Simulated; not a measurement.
Species: C$_{3}$H$_{10}$NSi, net charge 0, doublet state. SMILES: [CH2][Si](C)(C)N
Geometry from a B3LYP-D3(BJ)/def2-TZVP optimisation:
```xyz
15

C      1.1752    -0.3389    -1.4354
Si     0.0301     0.0034    -0.0200
C     -1.5755     0.6878    -0.6961
C     -0.2157    -1.5779     0.9508
N      0.6435     1.1863     1.0994
H      1.9600    -1.0887    -1.3964
H      1.1784     0.2460    -2.3506
H     -2.0375    -0.0136    -1.3941
H     -2.2839     0.8861     0.1105
H     -1.4098     1.6246    -1.2346
H     -0.9024    -1.4196     1.7846
H      0.7306    -1.9411     1.3603
H     -0.6225    -2.3681     0.3163
H      1.4408     0.9480     1.6714
H      0.7155     2.1481     0.8007
```
Charge 0, spin multiplicity 2.

Wanted: enthalpy of formation at 298 K, in kcal/mol. Conventions: valence correlation only; non-relativistic; dispersion terms only where a functional's name holds one; UHF or UKS for open shells; six Cartesian d functions in 6-31G* and its kin unless marked 5d; spin-orbit terms left out. CBS(X,Y): correlation extrapolated as X^-3; Hartree-Fock from the larger set. First-principles rows: single points at B3LYP-D3(BJ) geometries, with unscaled harmonic terms from B3LYP/6-31G* at its own minima, enthalpies of formation by atomisation with measured atoms.

| species | coefficient | E at B3LYP/6-31G*, Eh | E at PBE/def2-TZVPD, Eh | H(298 K) - E, kcal/mol |
|---|---|---|---|---|
| [CH2][Si](C)(C)N | +1 | -464.57708 | -464.26704 | 84.11 |
| C atom | -3 | -37.84628 | -37.79605 | - |
| H atom | -10 | -0.50027 | -0.49962 | - |
| N atom | -1 | -54.58449 | -54.53224 | - |
| Si atom | -1 | -289.37173 | -289.22297 | - |

The atoms take no thermal term, since their enthalpies of formation at 0 K are used: the result is the sum of coefficient times E, plus the molecule's thermal term, plus number times (enthalpy of formation minus H(298) - H(0)) over the atoms. Measured values of the atoms (G2/97 table in ASE), kcal/mol:

| atom | number | enthalpy of formation of the gas at 0 K | H(298) - H(0) of the element's standard state |
|---|---|---|---|
| C | 3 | 169.98 | 0.25 |
| H | 10 | 51.63 | 1.01 |
| N | 1 | 112.53 | 1.04 |
| Si | 1 | 106.60 | 0.76 |

Coupled cluster is a level with limits of its own, used here on species with T1 under 0.025 (0.045 for open shells) and stable references: CCSD(T)/CBS(cc-pV(T+d)Z,cc-pV(Q+d)Z). Value to compare with, CCSD(T)/CBS(cc-pV(T+d)Z,cc-pV(Q+d)Z): -9.0 kcal/mol. 1 Eh = 627.5095 kcal/mol.

Question: Compute it at each level from the table, and compare with CCSD(T)/CBS(cc-pV(T+d)Z,cc-pV(Q+d)Z).

Answer: 
- B3LYP/6-31G*: the sum of coefficient times E is -2.07932 Eh, or -1304.79 kcal/mol; the thermal terms add 84.11; the atoms' measured terms add 1232.72. Result: 12.0 kcal/mol. Its difference against CCSD(T)/CBS(cc-pV(T+d)Z,cc-pV(Q+d)Z) is 21.0 kcal/mol.
- PBE/def2-TZVPD: the sum of coefficient times E is -2.12748 Eh, or -1335.01 kcal/mol; the thermal terms add 84.11; the atoms' measured terms add 1232.72. Result: -18.2 kcal/mol. Its difference against CCSD(T)/CBS(cc-pV(T+d)Z,cc-pV(Q+d)Z) is -9.2 kcal/mol.
